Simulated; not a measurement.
Job for the program: R-CCSD(T)/def2-SVPD on CHN (SMILES C#N) with ghost functions, monomers drawn apart or pushed together.

Input:
```yaml
crystal:
  periodic: [false, false, false]
  atoms:
    - {symbol: C, position_ang: [-0.75728567, -0.57204618, -0.31790175]}
    - {symbol: N, position_ang: [-0.20264249, -0.30010856, 0.64590358]}
    - {symbol: H, position_ang: [-1.27406422, -0.82612094, -1.21631018]}
basis:
  gaussian:
    orbitals: def2-SVPD
    ghost_atoms:
      - {symbol: I, position_ang: [1.62632679, 0.54639963, 3.68252462]}
      - {symbol: H, position_ang: [0.80581223, 0.17153115, 2.33537808]}
magnetization: {spin_polarized: false}
correlation: {method: ccsd_t, electrons: outside_noble_gas}
scf: {lower_state_search: off}
```

The head of its log:

```
WARN dft: RAYON_NUM_THREADS=1 ignored (pool sized by the plan → 1); use --threads N
Functional definition: HF
these checks for a lower state are left out or cut short: stability, starts, cluster_reference, orbital_swaps, neighbouring_geometries, increment
integrals: 0.08 GiB planned
749 factors; integrals over basis functions are off by at most 7.7e-4 eV
mean field: 0.13 GiB planned
mean field evaluation 1: about -2523.5852 eV, gradient 2.6e1 eV
mean field evaluation 2: about -2523.5884 eV, gradient 2.6e1 eV
mean field evaluation 4: about -2525.3428 eV, gradient 2.3e0 eV
mean field evaluation 8: about -2525.3678 eV, gradient 1.1e-4 eV
mean field -2525.36782283 eV, -92.8055557332 hartree, gradient 1.3e-6 eV, S^2 0.000000; 0 other end points of the search recorded, 0 dependent functions left out
2 core orbitals not correlated
reference -2525.36782283 eV, -92.8055557332 hartree; 5, 5 occupied and 84, 84 virtual orbitals, 749 factors
```

Question: Predict the final total energy.

Answer: -93.1234 hartree (reference determinant -92.8056, T1 diagnostic 0.014).
